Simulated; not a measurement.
A nudged elastic band was laid between two geometries of H3P + H6Si2 (12 atoms, charge 0, multiplicity 1).

The calculation used an electronic-structure code, RKS revPBE-D4/6-31G*.

* movable images: 5
* climbing image: yes
* spring: 5.0 eV/Å²
* optimiser: quadratic models (default)
* start path: through a guess of the saddle point
* force threshold: 0.03 eV/Å
* iteration limit: 60
* end points: relaxed

Initial state:

```xyz
12
Properties=species:S:1:pos:R:3
Si -0.205 0.299 -0.137
H -0.321 0.368 1.358
H 1.253 0.311 -0.496
H -0.837 1.536 -0.710
Si -1.266 -1.635 -0.980
H -1.945 -2.396 0.122
H -2.306 -1.257 -1.996
H -0.277 -2.548 -1.644
P 1.732 -2.932 1.581
H 0.467 -3.520 1.238
H 1.914 -2.392 0.263
H 1.116 -1.728 2.063
```

Final state:

```xyz
12
Properties=species:S:1:pos:R:3
Si 0.584 -0.508 -0.530
H -0.959 -0.499 2.769
H 1.328 0.046 -1.714
H 0.184 0.653 0.336
Si -1.302 -1.722 -1.227
H -2.035 -2.248 -0.025
H -2.255 -0.893 -2.043
H -0.862 -2.895 -2.056
P 2.081 -1.762 0.663
H 1.075 -2.424 1.447
H 2.117 -2.817 -0.313
H -0.632 -0.827 3.356
```

Q: What changes between the two ends?

A: Bonds broken: Si1–H2, P9–H12. Bonds formed: Si1–P9, H2–H12. H3P + H6Si2 becomes H2 + H7PSi2.

Q: Give the energies along the band, and the barrier.

A: It converged. The highest image is number 2 of 0 to 6, 269.9 kJ/mol above the first end and 283.4 kJ/mol above the last; the last end lies 13.4 kJ/mol below the first. Neighbouring images differ by up to 2.6 eV, so the band resolves the path poorly. A vibrational analysis at the climbing image gives one clearly imaginary mode, 1533i cm⁻¹: a first-order saddle point. The orbitals stay closed-shell, which can raise the energy where a bond breaks towards radicals; this wasn't checked here.

| image | path coordinate (Å) | energy (kJ/mol) | Si1–H2 (Å) | P9–H12 (Å) | Si1–P9 (Å) |
| --- | --- | --- | --- | --- | --- |
| 0 | 0.00 | 0.0 | 1.50 | 1.44 | 4.14 |
| 1 | 1.24 | 22.1 | 1.51 | 1.44 | 3.58 |
| 2 | 2.48 | 269.9 | 1.79 | 1.85 | 2.81 |
| 3 | 4.04 | 23.7 | 2.79 | 2.44 | 2.32 |
| 4 | 5.60 | -12.5 | 3.72 | 3.08 | 2.29 |
| 5 | 7.16 | -13.4 | 3.75 | 3.53 | 2.29 |
| 6 | 8.72 | -13.4 | 3.64 | 3.94 | 2.29 |

Q: What is the geometry of the highest image?

A: 
```xyz
12
Properties=species:S:1:pos:R:3
Si 0.000 -0.226 0.093
H 0.430 0.379 1.722
H 1.261 0.257 -0.543
H -0.991 0.926 0.151
Si -1.199 -1.894 -1.093
H -2.096 -2.612 -0.128
H -2.063 -1.267 -2.157
H -0.264 -2.886 -1.717
P 1.400 -2.299 1.380
H 0.238 -3.133 1.283
H 1.861 -2.557 0.049
H 0.748 -0.582 1.625
```

The run took 5.4 min on 1 thread of AMD EPYC 7B13 (Zen 3) (shared host), peak memory 0.15 GiB.
